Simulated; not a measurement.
System: CH7N2Si (charge 0, doublet). SMILES: N[Si](N)C
Geometry from a B3LYP-D3(BJ)/def2-TZVP optimisation:
```
Si
N 1 1.7223
H 2 1.0050 1 123.32
H 2 1.0086 3 113.12 1 168.77
N 1 1.7334 2 105.34 3 147.65
H 5 1.0089 1 119.89 2 -59.76
H 5 1.0090 6 110.72 1 145.97
C 1 1.8885 2 114.71 3 -96.86
H 8 1.0907 1 110.55 2 60.85
H 8 1.0922 9 107.96 1 -122.03
H 8 1.0944 9 108.36 10 -117.70
```
Charge 0, spin multiplicity 2.

Wanted: enthalpy of formation at 298 K, in kcal/mol. Conventions: valence correlation only; spin-orbit terms left out; no dispersion term unless named; non-relativistic; UHF or UKS for open shells; 6-311+G** with 5d, 6d on Na to Ar. Basis-set limits of correlation are two-point, X^-3; Hartree-Fock from the larger set. First-principles rows: single points at B3LYP-D3(BJ) geometries, with unscaled harmonic terms from B3LYP/6-31G* at its own minima, enthalpies of formation by atomisation with measured atoms.

```tsv
species	coefficient	E at B3LYP/6-311+G**, Eh	E at wB97M-V/def2-TZVPD, Eh	H(298 K) - E, kcal/mol
C[Si](N)N	+1	-441.42094	-441.31889	60.75
C atom	-1	-37.85727	-37.84643	-
H atom	-7	-0.50216	-0.49411	-
N atom	-2	-54.60072	-54.59266	-
Si atom	-1	-289.39468	-289.35271	-
```

The atoms take no thermal term, since their enthalpies of formation at 0 K are used: the result is the sum of coefficient times E, plus the molecule's thermal term, plus number times (enthalpy of formation minus H(298) - H(0)) over the atoms. Measured values of the atoms (G2/97 table in ASE), kcal/mol:

```json
[
 {"atom": "C", "number": "1", "enthalpy of formation of the gas at 0 K": "169.98", "H(298) - H(0) of the element's standard state": "0.25"},
 {"atom": "H", "number": "7", "enthalpy of formation of the gas at 0 K": "51.63", "H(298) - H(0) of the element's standard state": "1.01"},
 {"atom": "N", "number": "2", "enthalpy of formation of the gas at 0 K": "112.53", "H(298) - H(0) of the element's standard state": "1.04"},
 {"atom": "Si", "number": "1", "enthalpy of formation of the gas at 0 K": "106.60", "H(298) - H(0) of the element's standard state": "0.76"}
]
```

Coupled cluster is a level with limits of its own, used here on species with T1 under 0.025 (0.045 for open shells) and stable references: CCSD(T)/CBS(cc-pV(T+d)Z,cc-pV(Q+d)Z). Value to compare with, CCSD(T)/CBS(cc-pV(T+d)Z,cc-pV(Q+d)Z): -9.8 kcal/mol. 1 Eh = 627.5095 kcal/mol.

Problem. Compute it at each level from the table, and compare with CCSD(T)/CBS(cc-pV(T+d)Z,cc-pV(Q+d)Z).

Solution. 
- B3LYP/6-311+G**: the sum of coefficient times E is -1.45243 Eh, or -911.41 kcal/mol; the thermal terms add 60.75; the atoms' measured terms add 852.89. Result: 2.2 kcal/mol. Its difference against CCSD(T)/CBS(cc-pV(T+d)Z,cc-pV(Q+d)Z) is 12.0 kcal/mol.
- wB97M-V/def2-TZVPD: the sum of coefficient times E is -1.47566 Eh, or -925.99 kcal/mol; the thermal terms add 60.75; the atoms' measured terms add 852.89. Result: -12.4 kcal/mol. Its difference against CCSD(T)/CBS(cc-pV(T+d)Z,cc-pV(Q+d)Z) is -2.6 kcal/mol.
